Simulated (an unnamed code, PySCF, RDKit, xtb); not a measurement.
# OCS+: a search for the lowest isomer

Given the formula OCS+ (charge +1, odd number of electrons) and nothing else, which arrangement of the atoms is the most stable in the gas at 200 K, and what are its properties?

Plan: many cheap relaxations first (GFN2-xTB), then density-functional screening, relaxation at PBE0-D3(BJ)/def2-SVP, vibrations and a final energy. The numbers are computed, not measured.

6 further runs of the same task are left out: 6 set aside as unsound or not needed.

### Step 1. Candidates

A program enumerates the bonding patterns with one Lewis structure each (two rings at most, one unusual centre or charged pair), with their diastereomers. O–O, O–halogen and N–halogen bonds and N–N–N chains are not drawn. That gives 3 candidates.

```tsv
label	SMILES	spin
c009	[C+]#S[O]	doublet
c871	[O]C#[S+]	doublet
c953	[C]1=[S+]O1	doublet
```

Candidates are built by distance geometry, with a force field where one applies, in up to four conformers (letters a to d). 2 starts with atoms placed at random are added, to find patterns that the rules miss.

### Step 2. First filter: tight binding

All 8 starts are relaxed the same way. One of them, c871b (enumerated, embedded by distance geometry and MMFF94), in full:

Contents of start.xyz:

```xyz
3
c871b
C      0.033813     0.300358     4.675847
O      1.023012    -0.277342     5.000501
S     -1.716109     1.064609     4.392104
```

Command:

```
$ xtb start.xyz --gfn 2 --opt --chrg 1 --uhf 1
```

Output, cut to the lines that bear on the results:

```text
* xtb version 6.7.1
[...]
          :  # basis functions                  18          :
[...]
          :  # electrons                        15          :
[...]
          :  Hamiltonian                  GFN2-xTB          :
[...]
          :  net charge                          1          :
          :  unpaired electrons                  1          :
[...]
   *** convergence criteria satisfied after 11 iterations ***
[...]
   *** GEOMETRY OPTIMIZATION CONVERGED AFTER 7 ITERATIONS ***
[...]
   *** convergence criteria satisfied after 3 iterations ***
[...]
         ::                     SUMMARY                     ::
         :::::::::::::::::::::::::::::::::::::::::::::::::::::
         :: total energy              -8.875914225752 Eh    ::
         :: gradient norm              0.000273946621 Eh/a0 ::
         :: HOMO-LUMO gap              4.505571929040 eV    ::
         ::.................................................::
         :: SCC energy                -8.975273328588 Eh    ::
         :: -> isotropic ES            0.148522622117 Eh    ::
         :: -> anisotropic ES         -0.005291716048 Eh    ::
         :: -> anisotropic XC          0.001429994888 Eh    ::
         :: -> dispersion             -0.001015378969 Eh    ::
         :: repulsion energy           0.099359102836 Eh    ::
         :: add. restraining           0.000000000000 Eh    ::
         :: total charge               1.000000000000 e     ::
         :::::::::::::::::::::::::::::::::::::::::::::::::::::
[...]
         8        1.5000           -0.7046357             -19.1741 (HOMO)
         9                         -0.5390590             -14.6685 (LUMO)
[...]
     #   Z          covCN         q      C6AA      α(0)
     1   6          1.832     0.258    25.206     8.111
     2   8          0.860     0.094    13.918     5.002
     3  16          0.981     0.648   115.768    18.198
[...]
     #   Z sym  total        # sym  WBO       # sym  WBO       # sym  WBO
 ---------------------------------------------------------------------------
     1   6      3.864 --     2      2.305     3      1.558
     2   8      2.544 --     1      2.305     3      0.239
     3  16      1.798 --     1      1.558     2      0.239
 ---------------------------------------------------------------------------
[...]
molecular dipole:
                 x           y           z       tot (Debye)
 q only:       -1.708       1.314       8.580
   full:       -1.751       1.334       8.571      22.493
molecular quadrupole (traceless):
[...]
          | TOTAL ENERGY               -8.875914225752 Eh   |
          | GRADIENT NORM               0.000273946621 Eh/α |
          | HOMO-LUMO GAP               4.505571929040 eV   |
           -------------------------------------------------
[...]
```

### Step 3. Distinct minima at GFN2-xTB

8 of the 8 relaxations converged; 6 ended on a minimum already found. 2 distinct structures remain:

```tsv
label	start	SMILES after	spin	energy (kcal/mol)
c871b	drawn	[O][C][S] ‡	doublet	0.0
c910	random and drawn	[C]1[O][S]1 ‡	doublet	69.0
```

‡ marks the bonded skeleton alone, with all bonds drawn single: no Lewis structure was assigned that passes a check against the bond lengths.

GFN2-xTB has no spin polarisation, so it can't rank spin states and is rough for open shells.

### Step 4. Screening with a density functional

A choice of the minima (the low ones first, few conformers of a pattern, up to a cap) and the lowest that fell apart get a single point at r2SCAN-D4/def2-SVP on the tight-binding geometry, and one at HF/STO-3G for comparison. The first, c871b:

Contents of input.yaml:

```yaml
basis:
  gaussian:
    orbitals: def2-SVP
crystal:
  periodic: [false, false, false]
  atoms:
    - symbol: C
      position_ang: [-0.081518, 0.295056, 4.719917]
    - symbol: O
      position_ang: [0.917106, -0.189890, 4.936876]
    - symbol: S
      position_ang: [-1.494871, 0.982459, 4.411659]
total_charge: 1
magnetization:
  spin_polarized: true
  initial_magnetization: 1
hamiltonian:
  xc: r2scan
  dispersion: d4
scf:
  lower_state_search: "off"
```

Command:

```
$ dft run input.yaml --threads 1 --pin off --max-ram 2610MiB --events-out events.jsonl --progress --plain --runs-dir runs
```

Output, cut to the lines that bear on the results:

```text
Warning: RAYON_NUM_THREADS=1 ignored (pool sized by the plan → 1); use --threads N
Functional definition: r2SCAN
  name "r2SCAN"
[...]
506 factors; their error is unknown
[...]
mean field -13900.45241224 eV, -510.8322040846 hartree, gradient 9.7e-6 eV, S^2 0.760999; 0 other end points of the search recorded, 0 dependent functions left out
reference -13900.45241656 eV, -510.8322042436 hartree; 15, 14 occupied and 31, 32 virtual orbitals, 506 factors
Total energy: -13900.46087932 eV, -510.8325152441 hartree
Checks for a lower state left out: stability, starts, cluster_reference, orbital_swaps, neighbouring_geometries, increment
```

Run time: 1.4 s. Hardware: 1 thread of Arm Neoverse V2, shared host.

Relative energies in kcal/mol, each column from its lowest structure that stays in one piece:

```tsv
label	SMILES	spin	GFN2-xTB	HF/STO-3G	r2SCAN-D4/def2-SVP
c871b	[O][C][S] ‡	doublet	0.0	0.0	0.0
c910	[C]1[O][S]1 ‡	doublet	69.0	84.6	87.2
```

‡ marks the bonded skeleton alone, with all bonds drawn single: no Lewis structure was assigned that passes a check against the bond lengths.

### Step 5. Refinement at PBE0-D3(BJ)/def2-SVP

2 candidates are relaxed at PBE0-D3(BJ)/def2-SVP (chosen among the lowest in one piece). The first, c871b:

Contents of input.yaml:

```yaml
crystal:
  periodic: [false, false, false]
  atoms:
    - {symbol: C, position_ang: [-0.081518, 0.295056, 4.719917]}
    - {symbol: O, position_ang: [0.917106, -0.189890, 4.936876]}
    - {symbol: S, position_ang: [-1.494871, 0.982459, 4.411659]}
basis:
  gaussian:
    orbitals: def2-SVP
total_charge: 1
magnetization:
  spin_polarized: true
  initial_magnetization: 1
hamiltonian:
  xc: pbe0
  dispersion: d3bj
relax:
  f_tol: 0.003
```

Command:

```
$ dft run input.yaml --threads 1 --pin off --max-ram 2610MiB --events-out events.jsonl --progress --plain --runs-dir runs
```

Output, cut to the lines that bear on the results:

```text
Warning: RAYON_NUM_THREADS=1 ignored (pool sized by the plan → 1); use --threads N
[...]
Functional definition: PBE0
  name "PBE0"
[...]
471 factors; integrals over basis functions are off by at most 3.7e-4 eV
[...]
mean field -13895.56479231 eV, -510.6525873652 hartree, gradient 1.2e-8 eV, S^2 0.760846; 3 other end points of the search recorded, 0 dependent functions left out
[...]
reference -13895.56480385 eV, -510.6525877895 hartree; 15, 14 occupied and 31, 32 virtual orbitals, 471 factors
WARN: the results are in doubt because the forces break the atoms' symmetry
relax step   1: F+E_penalty+E_count = -13895.60350166 eV  Δ(F+E_penalty+E_count) = +0.000e0 eV  max|allowed force component| = 9.431e-1 eV/Å  Δτ_max = 0.0000 Å  (713 SCF iters, accepted)
[...]
relax step   4: F+E_penalty+E_count = -13895.61975668 eV  Δ(F+E_penalty+E_count) = -1.091e-4 eV  max|allowed force component| = 1.052e-2 eV/Å  Δτ_max = 0.0010 Å  (196 SCF iters, accepted)
[...]
relax step   5: F+E_penalty+E_count = -13895.61975747 eV  Δ(F+E_penalty+E_count) = -7.924e-7 eV  max|allowed force component| = 1.713e-4 eV/Å  Δτ_max = 0.0002 Å  (225 SCF iters, accepted)
471 factors; integrals over basis functions are off by at most 3.7e-4 eV
[...]
mean field -13895.58114039 eV, -510.6531881462 hartree, gradient 1.4e-10 eV, S^2 0.759614; 4 other end points of the search recorded, 0 dependent functions left out
[...]
reference -13895.58115199 eV, -510.6531885725 hartree; 15, 14 occupied and 31, 32 virtual orbitals, 471 factors
Total energy: -13895.61976907 eV, -510.6546077239 hartree
Atom 0 at    -0.071825     0.290634     4.721704 Å, force    -0.000171     0.000101    -0.000053 eV/Å
Atom 1 at     0.925815    -0.194295     4.938965 Å, force     0.000153    -0.000085     0.000043 eV/Å
Atom 2 at    -1.513273     0.991286     4.407783 Å, force     0.000018    -0.000016     0.000010 eV/Å
Dipole moment:    -0.245118     0.119145    -0.053381 e Å
```

Run time: 1.8 min. Hardware: 1 thread of Arm Neoverse V2, shared host.

Energy change by step (eV): 0.0000, -0.0104, -0.0161, -0.0163, -0.0163.

After the run. Bond lengths: C1–O2 1.130 Å, C1–S3 1.633 Å. Angles: O2–C1–S3 180.0°.

### Step 6. After refinement

```tsv
label	spin	r2SCAN-D4/def2-SVP (kcal/mol)	PBE0-D3(BJ)/def2-SVP, relaxed (kcal/mol)	time
c871b	doublet	0.0	0.0	1.8 min
c910	doublet	87.2	80.6	12 s
```

c871b: Bond lengths: C1–O2 1.130 Å, C1–S3 1.633 Å. Angles: O2–C1–S3 180.0°.

c910: Bond lengths: C1–O2 1.213 Å, O2–S3 1.802 Å. Angles: C1–O2–S3 78.8°. A long bond or contact: C1–S3 1.967 Å.

### Step 7. Harmonic analysis of the finalists

The lowest few in one piece go on as finalists. Harmonic vibrations at PBE0-D3(BJ)/def2-SVP test each finalist and give the zero-point energy and the thermal terms. The first, c871b:

Contents of input.yaml:

```yaml
crystal:
  periodic: [false, false, false]
  atoms:
    - {symbol: C, position_ang: [0.000000, 0.000000, -0.167612]}
    - {symbol: O, position_ang: [0.000000, 0.000000, -1.297942]}
    - {symbol: S, position_ang: [0.000000, 0.000000, 1.465554]}
basis:
  gaussian:
    orbitals: def2-SVP
total_charge: 1
magnetization:
  spin_polarized: true
  initial_magnetization: 1
hamiltonian:
  xc: pbe0
  dispersion: d3bj
scf:
  lower_state_search: "off"
phonons: {}
```

Command:

```
$ dft run input.yaml --threads 1 --pin off --max-ram 2610MiB --events-out events.jsonl --progress --plain --runs-dir runs
```

Output, cut to the lines that bear on the results:

```text
Warning: RAYON_NUM_THREADS=1 ignored (pool sized by the plan → 1); use --threads N
[... 2 set-up lines as earlier in the session ...]
[...]
471 factors; integrals over basis functions are off by at most 4.2e-4 eV
[...]
mean field -13895.58114035 eV, -510.6531881448 hartree, gradient 2.6e-6 eV, S^2 0.759614; 0 other end points of the search recorded, 0 dependent functions left out
[...]
reference -13895.58115196 eV, -510.6531885712 hartree; 15, 14 occupied and 31, 32 virtual orbitals, 471 factors
[...]
471 factors; integrals over basis functions are off by at most 4.2e-4 eV
mean field -13895.58112336 eV, -510.6531875205 hartree, gradient 2.5e-6 eV, S^2 0.759614; 0 other end points of the search recorded, 0 dependent functions left out
[...]
reference -13895.58113497 eV, -510.6531879468 hartree; 15, 14 occupied and 31, 32 virtual orbitals, 471 factors
[...]
471 factors; integrals over basis functions are off by at most 4.2e-4 eV
[...]
reference -13895.58106309 eV, -510.6531853054 hartree; 15, 14 occupied and 31, 32 virtual orbitals, 471 factors
[...]
471 factors; integrals over basis functions are off by at most 4.2e-4 eV
mean field -13895.58103517 eV, -510.6531842796 hartree, gradient 1.6e-6 eV, S^2 0.759700; 0 other end points of the search recorded, 0 dependent functions left out
[...]
reference -13895.58104677 eV, -510.6531847057 hartree; 15, 14 occupied and 31, 32 virtual orbitals, 471 factors
Total energy: -13895.61976903 eV, -510.6546077226 hartree
Atom 0 at     0.000000     0.000000    -0.167612 Å, force    -0.000000     0.000000     0.000149 eV/Å
Atom 1 at     0.000000     0.000000    -1.297942 Å, force     0.000000    -0.000000    -0.000129 eV/Å
Atom 2 at     0.000000     0.000000     1.465554 Å, force     0.000000    -0.000000    -0.000021 eV/Å
Dipole moment:    -0.000000     0.000000     0.277720 e Å
Vibrations: 403.83 457.35 743.97 2204.02 cm⁻¹, zero-point energy 0.236139 eV
Checks for a lower state left out: stability, starts, cluster_reference, orbital_swaps, neighbouring_geometries, increment
```

Run time: 14 s. Hardware: 1 thread of Arm Neoverse V2, shared host.

### Step 8. Thermal terms of the finalists

At 200 K and 1 atm, ideal gas, rigid rotor and harmonic oscillator:

```tsv
label	SMILES	spin	point group	lowest mode (cm⁻¹)	zero-point (kcal/mol)	G − E (kcal/mol)
c871b	[O][C][S] ‡	doublet	C∞v	404	5.4	-3.7
c910	[C]1[O][S]1 ‡	doublet	Cs	394	3.7	-6.4
```

‡ marks the bonded skeleton alone, with all bonds drawn single: no Lewis structure was assigned that passes a check against the bond lengths.

### Step 9. The final energy

Single points at CCSD(T)/def2-TZVPP on the refined geometries decide the order.

c871b, CCSD(T)/def2-TZVPP:

Contents of input.yaml:

```yaml
crystal:
  periodic: [false, false, false]
  atoms:
    - symbol: C
      position_ang: [0.000000, 0.000000, -0.167612]
    - symbol: O
      position_ang: [0.000000, 0.000000, -1.297942]
    - symbol: S
      position_ang: [0.000000, 0.000000, 1.465554]
basis:
  gaussian:
    orbitals: def2-TZVPP
correlation:
  method: ccsd_t
  frozen_orbitals: {O: 1, S: 5, C: 1}
total_charge: 1
scf:
  omitted_lower_state_checks: [cluster_reference]
magnetization:
  spin_polarized: true
  initial_magnetization: 1
```

Command:

```
$ dft run input.yaml --threads 1 --pin off --max-ram 2610MiB --events-out events.jsonl --progress --plain --runs-dir runs
```

Output, cut to the lines that bear on the results:

```text
Warning: RAYON_NUM_THREADS=1 ignored (pool sized by the plan → 1); use --threads N
Functional definition: HF
  name "HF"
[...]
647 factors; integrals over basis functions are off by at most 1.3e-3 eV
[...]
mean field -13877.13458388 eV, -509.9752896978 hartree, gradient 3.2e-6 eV, S^2 0.825416; 2 other end points of the search recorded, 0 dependent functions left out
7 core orbitals not correlated: weight in the atoms' cores, before any rotation towards them, 1.000 or more for the frozen orbitals, at most 0.000 for the correlated occupied ones
reference -13877.13458388 eV, -509.9752896978 hartree; 8, 7 occupied and 89, 90 virtual orbitals, 647 factors
second order -13.37814729 eV of doubles, -0.00000000 eV of singles
cycle   1  -13.22994125 eV  change    1.5e-1 eV  update   1.2e-1
[...]
cycle  12  -13.90064614 eV  change    7.0e-6 eV  update   1.0e-5
perturbative correction -0.72794201 eV, -0.0267513755 hartree
Total energy: -13891.76317203 eV, -510.5128803967 hartree
Checks for a lower state left out: cluster_reference
```

Wall time 9.9 s (1 thread of Arm Neoverse V2, shared host); peak memory 0.53 GiB.

### Step 10. c910 at CCSD(T)/def2-TZVPP

Contents of input.yaml:

```yaml
basis:
  gaussian:
    orbitals: def2-TZVPP
crystal:
  periodic: [false, false, false]
  atoms:
    - {symbol: C, position_ang: [-0.195535, -0.037789, -0.581753]}
    - {symbol: O, position_ang: [0.452962, -0.884111, -0.002353]}
    - {symbol: S, position_ang: [-1.215358, -1.542750, 0.168295]}
total_charge: 1
magnetization:
  spin_polarized: true
  initial_magnetization: 1
correlation:
  method: ccsd_t
  frozen_orbitals: {O: 1, S: 5, C: 1}
scf:
  omitted_lower_state_checks: [cluster_reference]
```

Command:

```
$ dft run input.yaml --threads 1 --pin off --max-ram 2610MiB --events-out events.jsonl --progress --plain --runs-dir runs
```

Output, cut to the lines that bear on the results:

```text
Warning: RAYON_NUM_THREADS=1 ignored (pool sized by the plan → 1); use --threads N
[... 2 set-up lines as earlier in the session ...]
[...]
647 factors; integrals over basis functions are off by at most 9.4e-4 eV
[...]
mean field -13873.91670399 eV, -509.8570347933 hartree, gradient 2.4e-6 eV, S^2 0.779629; 10 other end points of the search recorded, 0 dependent functions left out
7 core orbitals not correlated: weight in the atoms' cores, before any rotation towards them, 1.000 or more for the frozen orbitals, at most 0.000 for the correlated occupied ones
reference -13873.91670399 eV, -509.8570347933 hartree; 8, 7 occupied and 89, 90 virtual orbitals, 647 factors
second order -13.31666305 eV of doubles, -0.00000000 eV of singles
cycle   1  -13.25182557 eV  change    6.5e-2 eV  update   1.2e-1
[...]
cycle  14  -13.93895382 eV  change    6.8e-6 eV  update   1.1e-5
perturbative correction -0.77698827 eV, -0.0285537924 hartree
Total energy: -13888.63264609 eV, -510.3978356905 hartree
Checks for a lower state left out: cluster_reference
```

Run time: 14 s. Hardware: 1 thread of Arm Neoverse V2, shared host; peak memory 0.52 GiB.

### Step 11. Putting it together

Energies in kcal/mol from c871b; G adds the thermal terms to the CCSD(T)/def2-TZVPP energy. The columns left of the relaxed level are at the tight-binding geometries.

```tsv
label	SMILES	spin	GFN2-xTB	HF/STO-3G	r2SCAN-D4/def2-SVP	PBE0-D3(BJ)/def2-SVP	HF/def2-TZVPP	MP2/def2-TZVPP	CCSD(T)/def2-TZVPP	G	share at equilibrium	T1
c871b	[O][C][S] ‡	doublet	0.0	0.0	0.0	0.0	0.0	0.0	0.0	0.0	100.0 %	0.027
c910	[C]1[O][S]1 ‡	doublet	69.0	84.6	87.2	80.6	74.2	75.6	72.2	69.5	< 0.1 %	0.026
```

‡ marks the bonded skeleton alone, with all bonds drawn single: no Lewis structure was assigned that passes a check against the bond lengths.

Lowest found: c871b, `[O][C][S]` ‡, a doublet of point group C∞v. Bond lengths: C1–O2 1.130 Å, C1–S3 1.633 Å. Angles: O2–C1–S3 180.0°.

```xyz
3

C     0.0000    0.0000   -0.1676
O     0.0000    0.0000   -1.2979
S     0.0000    0.0000    1.4656
```

‡ marks the bonded skeleton alone, with all bonds drawn single: no Lewis structure was assigned that passes a check against the bond lengths.

### Step 12. Density, orbitals and dipole (PBE0/def2-TZVPD)

Contents of input.yaml:

```yaml
crystal:
  periodic: [false, false, false]
  atoms:
    - {symbol: C, position_ang: [0.000000, 0.000000, -0.167612]}
    - {symbol: O, position_ang: [0.000000, 0.000000, -1.297942]}
    - {symbol: S, position_ang: [0.000000, 0.000000, 1.465554]}
basis:
  gaussian:
    orbitals: def2-TZVPD
total_charge: 1
magnetization:
  spin_polarized: true
  initial_magnetization: 1
hamiltonian:
  xc: {name: PBE0}
output:
  forces: true
  orbitals: {seedname: orbitals}
```

Command:

```
$ dft run input.yaml --threads 1 --pin off --max-ram 2610MiB --events-out events.jsonl --progress --plain --runs-dir runs
```

Output, cut to the lines that bear on the results:

```text
Warning: RAYON_NUM_THREADS=1 ignored (pool sized by the plan → 1); use --threads N
[... 2 set-up lines as earlier in the session ...]
[...]
673 factors; their error is unknown
[...]
mean field -13903.04101055 eV, -510.9273333182 hartree, gradient 4.0e-5 eV, S^2 0.760774; 0 other end points of the search recorded, 0 dependent functions left out
[...]
reference -13903.04103234 eV, -510.9273341190 hartree; 15, 14 occupied and 108, 109 virtual orbitals, 673 factors
Total energy: -13903.04103234 eV, -510.9273341190 hartree
Atom 0 at     0.000000     0.000000    -0.167612 Å, force     0.000000     0.000000    -0.228066 eV/Å
Atom 1 at     0.000000     0.000000    -1.297942 Å, force    -0.000000    -0.000000     0.525726 eV/Å
Atom 2 at     0.000000     0.000000     1.465554 Å, force    -0.000000    -0.000000    -0.297660 eV/Å
Dipole moment:     0.000000     0.000000     0.328665 e Å
```

Run time: 4.2 s. Hardware: 1 thread of Arm Neoverse V2, shared host.

(Part 1 of 2 ends here.)
